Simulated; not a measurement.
The input, for the program:

```yaml
crystal:
  periodic: [false, false, false]
  atoms:
    - {symbol: N, position_ang: [0.000000, 0.000000, 0.353567]}
    - {symbol: Mg, position_ang: [0.000000, 0.000000, -1.528133]}
    - {symbol: H, position_ang: [0.000000, 0.000000, 1.174567]}
basis:
  gaussian: {orbitals: 6-31G}
magnetization: {spin_polarized: false, initial_magnetization: 2}
correlation: {active_space: {window: {electrons: 2, orbitals: 9}}}
```

```sh
$ dft run in.yaml --threads 1 --pin off --events-out ev --progress --plain --max-ram 2393MiB
```

The program prints:

```
296 factors; integrals over basis functions are off by at most 2.1e-4 eV
mean field evaluation 1: about -6923.6194 eV, gradient 2.3e1 eV
mean field evaluation 2: about -6923.6629 eV, gradient 2.3e1 eV
mean field evaluation 4: about -6925.4421 eV, gradient 3.1e0 eV
mean field evaluation 8: about -6925.5163 eV, gradient 1.8e-1 eV
mean field evaluation 16: about -6920.4722 eV, gradient 2.4e1 eV
mean field evaluation 32: about -6923.5502 eV, gradient 1.0e-4 eV
mean field -6925.51673311 eV, -254.5080456580 hartree, gradient 1.7e-6 eV, S^2 2.000000; 5 other end points of the search recorded, 0 dependent functions left out
reference -6925.51673311 eV, -254.5080456580 hartree; 11, 9 occupied and 13, 15 virtual orbitals, 296 factors
state -6925.53055527 eV, -254.5085536129 hartree
Total energy: -6925.53055527 eV, -254.5085536129 hartree
```

Ran on 1 thread of Arm Neoverse V1, shared host: 6.5 s wall, 0.07 GiB peak host memory.
